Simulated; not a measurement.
CH2, SMILES `[CH2]` (charge 0, multiplicity 1).

Cartesian coordinates (Å):
SMILES: [CH2]
```xyz
3

C     -0.0015     0.4688     0.0000
H      0.8628    -0.2317     0.0000
H     -0.8614    -0.2371     0.0000
```
Charge 0, spin multiplicity 1.

Q: Give the natural occupations of the active orbitals, the CASSCF energy and the corrected energy for frozen-core SC-NEVPT2@CASSCF(2e,2o)/cc-pVTZ // PBE0-D3(BJ)/def2-TZVP.

A: 
The natural occupations comes out as 1.91, 0.09. The CASSCF energy is -38.9151 Ha. The corrected energy is -39.0344 Ha.
